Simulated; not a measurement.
A run for the program: R-PBE0/def2-TZVPPD on CH4 (SMILES C) with ghost functions, monomers drawn apart or pushed together. Files ending in .json are basis or fitting sets from the Basis Set Exchange.

Input:
```yaml
crystal:
  periodic: [false, false, false]
  atoms:
    - {symbol: C, position_ang: [0.18135588, -0.08339062, 3.45076693]}
    - {symbol: H, position_ang: [1.23151825, -0.37421636, 3.46672853]}
    - {symbol: H, position_ang: [0.07294289, 0.86808050, 2.93230838]}
    - {symbol: H, position_ang: [-0.40528921, -0.84734065, 2.94175763]}
    - {symbol: H, position_ang: [-0.17675508, 0.01949651, 4.47397351]}
basis:
  gaussian:
    orbitals: def2-TZVPPD.json
    ghost_atoms:
      - {symbol: N, position_ang: [0.90593369, -0.37906247, 0.20636349]}
      - {symbol: Si, position_ang: [-0.65187875, 0.32617678, -0.00569598]}
      - {symbol: H, position_ang: [1.67970761, -0.06614599, -0.35850819]}
      - {symbol: H, position_ang: [1.21718695, -0.64689002, 1.12679644]}
      - {symbol: H, position_ang: [-0.84033118, 1.67411415, 0.59908351]}
      - {symbol: H, position_ang: [-0.88567940, 0.45438891, -1.46268560]}
      - {symbol: H, position_ang: [-1.66176559, -0.56852935, 0.60476032]}
hamiltonian:
  xc: {name: PBE0}
scf: {lower_state_search: off}
```

The log:

```
WARN dft: RAYON_NUM_THREADS=1 ignored (pool sized by the plan → 1); use --threads N
Functional definition: PBE0
these checks for a lower state are left out or cut short: stability, starts, cluster_reference, orbital_swaps, neighbouring_geometries, increment
integrals: 0.18 GiB planned
1149 factors; their error is unknown
mean field: 1.54 GiB planned
mean field evaluation 1: about -1096.8746 eV, gradient 4.5e1 eV
mean field evaluation 2: about -1096.1806 eV, gradient 4.5e1 eV
mean field evaluation 4: about -1101.4070 eV, gradient 4.6e-2 eV
mean field evaluation 8: about -1101.3935 eV, gradient 2.3e-3 eV
mean field -1101.39350545 eV, -40.4754647739 hartree, gradient 5.8e-6 eV, S^2 0.000000; 0 other end points of the search recorded, 0 dependent functions left out
reference -1101.39352923 eV, -40.4754656480 hartree; 5, 5 occupied and 270, 270 virtual orbitals, 1149 factors
Total energy: -1101.39352923 eV, -40.4754656480 hartree
Checks for a lower state left out: stability, starts, cluster_reference, orbital_swaps, neighbouring_geometries, increment
```

The calculation finished and met its thresholds.

Cost: roughly 2.8 core-seconds.
